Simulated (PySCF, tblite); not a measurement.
Isomers of C5H11P. Method: GFN2-xTB as coded in tblite; computed harmonic values from a numerical Hessian at the method's own geometry, unscaled. This tight-binding method is rough: wavenumbers can miss measured ones by several per cent, in bad cases by 10 to 20. Modes of hydrogen on phosphorus can be 10 to 20 % off. One conformer each.

Electronic energies: PBE0/pcSseg-1 single points on the GFN2-xTB geometries (PySCF, gas phase).

```
       SMILES  electronic energy, lowest = 0 (kcal/mol)
     CCPC1CC1                                      26.8
      C=CCPCC                                      24.6
      C=CPCCC                                      25.5
    C=CPC(C)C                                      25.2
C=P[C@H](C)CC                                      25.4
     C1CCPCC1                                       0.0
```

**Question.** How do GFN2-xTB zero-point energies change the relative energies?

**Answer.** 
```json
{"SMILES": "C1CCPCC1", "ZPE (kcal/mol)": "93.2", "of it from modes above 1550 cm⁻¹": "45.4", "electronic (kcal/mol)": "0.0", "with ZPE, lowest = 0 (kcal/mol)": "0.0", "lowest mode (cm⁻¹)": "167", "rings": "1"}
{"SMILES": "C=CCPCC", "ZPE (kcal/mol)": "89.7", "of it from modes above 1550 cm⁻¹": "48.7", "electronic (kcal/mol)": "24.6", "with ZPE, lowest = 0 (kcal/mol)": "21.1", "lowest mode (cm⁻¹)": "50", "rings": "0"}
{"SMILES": "C=CPC(C)C", "ZPE (kcal/mol)": "89.9", "of it from modes above 1550 cm⁻¹": "48.7", "electronic (kcal/mol)": "25.2", "with ZPE, lowest = 0 (kcal/mol)": "21.9", "lowest mode (cm⁻¹)": "56", "rings": "0"}
{"SMILES": "C=P[C@H](C)CC", "ZPE (kcal/mol)": "91.6", "of it from modes above 1550 cm⁻¹": "47.3", "electronic (kcal/mol)": "25.4", "with ZPE, lowest = 0 (kcal/mol)": "23.9", "lowest mode (cm⁻¹)": "35", "rings": "0"}
{"SMILES": "C=CPCCC", "ZPE (kcal/mol)": "90.0", "of it from modes above 1550 cm⁻¹": "48.6", "electronic (kcal/mol)": "25.5", "with ZPE, lowest = 0 (kcal/mol)": "22.3", "lowest mode (cm⁻¹)": "54", "rings": "0"}
{"SMILES": "CCPC1CC1", "ZPE (kcal/mol)": "91.0", "of it from modes above 1550 cm⁻¹": "46.5", "electronic (kcal/mol)": "26.8", "with ZPE, lowest = 0 (kcal/mol)": "24.6", "lowest mode (cm⁻¹)": "62", "rings": "1"}
```

The zero-point energies span 3.5 kcal/mol, from `C=CCPCC` to `C1CCPCC1`. The lowest isomer stays, but the order above it changes.

**Question.** And how do the electronic energies of GFN2-xTB itself compare?

**Answer.** `C1CCPCC1` 0.0; `C=CCPCC` 32.4; `C=CPC(C)C` 32.1; `C=P[C@H](C)CC` 31.8; `C=CPCCC` 32.9; `CCPC1CC1` 26.6 kcal/mol, lowest = 0. Against the energies above, taken from the same isomer `C1CCPCC1`, the largest difference is 7.8 kcal/mol.

**Question.** What do entropy and thermal enthalpy add at 298.15 K and 1 bar (rigid rotor, harmonic oscillator, one conformer each)?

**Answer.** 
```tsv
SMILES	point group	symmetry number	S (cal/(mol K))	H − H(0) (kcal/mol)	ZPE + H − H(0) − TS (kcal/mol)
C1CCPCC1	Cs	1	78.1	4.54	74.4
C=CCPCC	C1	1	92.0	6.04	68.3
C=CPC(C)C	C1	1	90.1	6.01	69.0
C=P[C@H](C)CC	C1	1	90.2	5.93	70.7
C=CPCCC	C1	1	91.6	6.02	68.7
CCPC1CC1	C1	1	87.5	5.56	70.5
```

Wall-clock times with 17 atoms in the input, where recorded: PBE0/pcSseg-1 NMR shielding in PySCF (6 runs), 15 to 90 s each. They ran on one thread of various Arm Neoverse and Intel Xeon processors (where recorded). The times give a sense of scale. Some hosts were shared with other jobs, which can slow a run.
